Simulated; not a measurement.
Pulling on the Be1–H2 bond in BeH (multiplicity 2 held). Energies count from the point at 1.347 Å.


Unrestricted levels (U-) break spin symmetry where that is lower. Full CI gives the lowest state of the spin. Levels need not reach the same state.

Correlated levels freeze the cores.

Codes used: the program with Gaussian orbitals. Each number belongs to the level named beside it.

U-PBE/cc-pVTZ gives 55.23 kcal/mol for the energy at R = 5.390 Å.

**Question.** Where do these levels fall relative to PBE: U-r2SCAN/cc-pVTZ, U-B3LYP/cc-pVTZ, U-wB97X-V/cc-pVTZ, U-MP2/cc-pVTZ, U-CCSD(T)/cc-pVTZ, FCI/cc-pVTZ.

**Answer.** U-r2SCAN/cc-pVTZ 4.68; U-B3LYP/cc-pVTZ 2.40; U-wB97X-V/cc-pVTZ -0.49; U-MP2/cc-pVTZ -0.04; U-CCSD(T)/cc-pVTZ -6.59; FCI/cc-pVTZ -6.47 kcal/mol. 2 of 6 lie above PBE; the widest gap is to U-CCSD(T)/cc-pVTZ.

Doubts at one or more of the structures used: T1 above 0.05 (U-CCSD(T)/cc-pVTZ).
